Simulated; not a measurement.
# Surface energy of the (10-10) face of hcp Lu at several levels of theory

No measured value is used here.

```json
[
 {"level (code)": "PBE", "value (J/m²)": "1.08"},
 {"level (code)": "PBEsol", "value (J/m²)": "[?]"},
 {"level (code)": "r²SCAN", "value (J/m²)": "1.18"}
]
```

**Question.** Some entries are withheld; supply them.

**Answer.** 
- PBEsol, value (J/m²): 1.21

Density-functional levels without +SOC have no spin–orbit coupling. Computed faces are unreconstructed. Each level is taken at its own relaxed cell. The program's density-functional and Hartree–Fock values are scalar-relativistic unless marked +SOC, with PAW data made under PBE.
